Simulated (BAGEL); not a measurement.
**HF/STO-3G (density fitting with cc-pvqz-jkfit) run of C4H8 (cis-2-butene)**

Aim: the energy change on altering one bond length of C4H8 (cis-2-butene) at HF/STO-3G (density fitting with cc-pvqz-jkfit), from 2 runs. 

The calculation is run with BAGEL 1.2.2.

## 1. The system as given

The species is C4H8 (12 atoms), meant as a singlet with charge 0. SMILES: `C/C=C\C`. The coordinates come from a PBE0-D4/def2-TZVP relaxation.

Bond lengths: C1–C2 1.491 Å, C2–C3 1.330 Å, C3–C4 1.491 Å, C1–H5 1.095 Å, C1–H6 1.095 Å, C1–H7 1.090 Å, C2–H8 1.088 Å, C3–H9 1.088 Å, C4–H10 1.095 Å, C4–H11 1.090 Å, C4–H12 1.095 Å. Some angles: C1–C2–C3 127.6°, C2–C3–C4 127.6°, C1–C2–H8 115.2°, C3–C2–H8 117.2°, C2–C1–H5 110.7°, C2–C1–H6 110.7°, C2–C1–H7 112.9°, C2–C3–H9 117.2°, C4–C3–H9 115.2°, C3–C4–H10 110.7°.

## 2. The energy at HF/STO-3G (density fitting with cc-pvqz-jkfit)

The input, job.json:

```json
{ "bagel": [

{
  "title": "molecule",
  "basis": "sto-3g",
  "df_basis": "cc-pvqz-jkfit",
  "angstrom": true,
  "geometry": [
    { "atom": "C", "xyz": [   -1.021990,    1.259800,   -0.102080 ] },
    { "atom": "C", "xyz": [   -0.674530,    0.097590,    0.764880 ] },
    { "atom": "C", "xyz": [    0.275700,   -0.810920,    0.562050 ] },
    { "atom": "C", "xyz": [    1.227960,   -0.891580,   -0.582400 ] },
    { "atom": "H", "xyz": [   -2.064420,    1.199680,   -0.431230 ] },
    { "atom": "H", "xyz": [   -0.924520,    2.199130,    0.451770 ] },
    { "atom": "H", "xyz": [   -0.394570,    1.329310,   -0.990670 ] },
    { "atom": "H", "xyz": [   -1.277230,   -0.006670,    1.664540 ] },
    { "atom": "H", "xyz": [    0.382190,   -1.593540,    1.310170 ] },
    { "atom": "H", "xyz": [    1.119850,   -1.844880,   -1.109860 ] },
    { "atom": "H", "xyz": [    1.088360,   -0.090460,   -1.308280 ] },
    { "atom": "H", "xyz": [    2.263210,   -0.847470,   -0.228900 ] }
  ]
},
{ "title": "hf" },
{ "title": "print", "file": "orbitals.molden", "orbitals": true }

]}
```

Launch:

```
$ BAGEL_NUM_THREADS=1 BAGEL job.json > job.out
```

The log of the run:

```text
* using 1 threads per process

  ===============================================================
  ===============================================================

  *** Geometry ***

  { "atom" : "C", "xyz" : [     -1.931281,      2.380677,     -0.192903 ] },
  { "atom" : "C", "xyz" : [     -1.274677,      0.184418,      1.445414 ] },
  { "atom" : "C", "xyz" : [      0.520997,     -1.532417,      1.062121 ] },
  { "atom" : "C", "xyz" : [      2.320508,     -1.684842,     -1.100576 ] },
  { "atom" : "H", "xyz" : [     -3.901188,      2.267067,     -0.814907 ] },
  { "atom" : "H", "xyz" : [     -1.747090,      4.155753,      0.853722 ] },
  { "atom" : "H", "xyz" : [     -0.745629,      2.512032,     -1.872095 ] },
  { "atom" : "H", "xyz" : [     -2.413615,     -0.012604,      3.145525 ] },
  { "atom" : "H", "xyz" : [      0.722234,     -3.011354,      2.475862 ] },
  { "atom" : "H", "xyz" : [      2.116210,     -3.486318,     -2.097331 ] },
  { "atom" : "H", "xyz" : [      2.056702,     -0.170945,     -2.472291 ] },
  { "atom" : "H", "xyz" : [      4.276847,     -1.601486,     -0.432558 ] },

  Number of auxiliary basis functions:      832

  Since a DF basis is specified, we compute 2- and 3-index integrals:
    o Being stored without compression. Storage requirement is 0.005 GB

  Number of basis functions:       28
  Number of electrons      :       32

    * METHOD: MOLECULE                             0.71

  *** RHF ***

  === Nuclear Repulsion ===
   117.9967491280

      * DIIS with orbital gradients will be used.

  === RHF iteration (sto-3g) ===
      0       -154.21615248          0.00795513           0.03
      1       -154.24004665          0.00201653           0.03
      2       -154.24158220          0.00032605           0.03
      3       -154.24161259          0.00001570           0.03
      4       -154.24161268          0.00000180           0.03
      5       -154.24161268          0.00000027           0.03
      6       -154.24161268          0.00000005           0.03
      7       -154.24161268          0.00000001           0.03
    * SCF iteration converged.

    * Permanent dipole moment:
           (   -0.013355,    -0.023981,     0.044913) a.u.

    * METHOD: HF                                   0.34

    * METHOD: PRINT                                0.00

  ===============================================================
```

Wall time 1.2 s (1 thread of Arm Neoverse V1, shared host); peak memory 0.083 GiB.

## 3. The distorted shape

The input, input.json:

```json
{ "bagel": [

{
  "title": "molecule",
  "basis": "sto-3g",
  "df_basis": "cc-pvqz-jkfit",
  "angstrom": true,
  "geometry": [
    { "atom": "C", "xyz": [   -1.005771,    1.402821,   -0.022947 ] },
    { "atom": "C", "xyz": [   -0.658311,    0.240611,    0.844013 ] },
    { "atom": "C", "xyz": [    0.291919,   -0.667899,    0.641183 ] },
    { "atom": "C", "xyz": [    1.244179,   -0.748559,   -0.503267 ] },
    { "atom": "H", "xyz": [   -2.048201,    1.342701,   -0.352097 ] },
    { "atom": "H", "xyz": [   -0.908301,    2.342151,    0.530903 ] },
    { "atom": "H", "xyz": [   -0.378351,    1.472331,   -0.911537 ] },
    { "atom": "H", "xyz": [   -1.261011,    0.136351,    1.743673 ] },
    { "atom": "H", "xyz": [    0.398409,   -1.450519,    1.389303 ] },
    { "atom": "H", "xyz": [    1.119850,   -1.844880,   -1.109860 ] },
    { "atom": "H", "xyz": [    1.104579,    0.052561,   -1.229147 ] },
    { "atom": "H", "xyz": [    2.279429,   -0.704449,   -0.149767 ] }
  ]
},
{ "title": "hf" },
{ "title": "print", "file": "orbitals.molden", "orbitals": true }

]}
```

Launch:

```
$ BAGEL_NUM_THREADS=1 BAGEL input.json > input.out
```

The log of the run:

```text
* using 1 threads per process

  ===============================================================
  ===============================================================

  *** Geometry ***

  { "atom" : "C", "xyz" : [     -1.900632,      2.650947,     -0.043364 ] },
  { "atom" : "C", "xyz" : [     -1.244027,      0.454689,      1.594953 ] },
  { "atom" : "C", "xyz" : [      0.551647,     -1.262146,      1.211660 ] },
  { "atom" : "C", "xyz" : [      2.351158,     -1.414571,     -0.951037 ] },
  { "atom" : "H", "xyz" : [     -3.870539,      2.537337,     -0.665367 ] },
  { "atom" : "H", "xyz" : [     -1.716440,      4.426024,      1.003261 ] },
  { "atom" : "H", "xyz" : [     -0.714980,      2.782302,     -1.722555 ] },
  { "atom" : "H", "xyz" : [     -2.382965,      0.257666,      3.295064 ] },
  { "atom" : "H", "xyz" : [      0.752884,     -2.741084,      2.625402 ] },
  { "atom" : "H", "xyz" : [      2.116210,     -3.486318,     -2.097331 ] },
  { "atom" : "H", "xyz" : [      2.087352,      0.099326,     -2.322751 ] },
  { "atom" : "H", "xyz" : [      4.307497,     -1.331216,     -0.283019 ] },

  Number of auxiliary basis functions:      832

  Since a DF basis is specified, we compute 2- and 3-index integrals:
    o Being stored without compression. Storage requirement is 0.005 GB

  Number of basis functions:       28
  Number of electrons      :       32

    * METHOD: MOLECULE                             0.69

  *** RHF ***

  === Nuclear Repulsion ===
   117.4093945213

      * DIIS with orbital gradients will be used.

  === RHF iteration (sto-3g) ===
      0       -154.19592774          0.00821679           0.03
      1       -154.22103131          0.00212762           0.03
      2       -154.22267117          0.00040591           0.03
      3       -154.22271899          0.00002115           0.03
      4       -154.22271913          0.00000598           0.03
      5       -154.22271914          0.00000195           0.03
      6       -154.22271914          0.00000056           0.03
      7       -154.22271914          0.00000020           0.03
      8       -154.22271914          0.00000004           0.03
      9       -154.22271914          0.00000001           0.03
    * SCF iteration converged.

    * Permanent dipole moment:
           (   -0.007908,    -0.046958,     0.030328) a.u.

    * METHOD: HF                                   0.39

    * METHOD: PRINT                                0.00

  ===============================================================
```

Run time: 1.2 s. Hardware: 1 thread of Arm Neoverse V1, shared host; peak memory 0.083 GiB.

## 4. What came out

Level: HF/STO-3G (density fitting with cc-pvqz-jkfit).

```
                                                          quantity          value
                                         first shape: total energy  -154.24161 Eh
                                        first shape: dipole moment         0.13 D
                                          first shape: HOMO energy       -7.90 eV
                                          first shape: LUMO energy        8.81 eV
                                        first shape: HOMO–LUMO gap       16.71 eV
                                     distorted shape: total energy  -154.22272 Eh
                                    distorted shape: dipole moment         0.14 D
                                      distorted shape: HOMO energy       -7.86 eV
                                      distorted shape: LUMO energy        8.68 eV
                                    distorted shape: HOMO–LUMO gap       16.54 eV
energy change with the C4–H10 bond stretched from 1.095 to 1.259 Å       0.514 eV
```

In words: With the C4–H10 bond stretched from 1.095 to 1.259 Å the energy rises by 0.51 eV (49.6 kJ/mol). The first shape isn't relaxed at this level, so the change isn't measured from a minimum. The minimal basis adds a large error of its own.
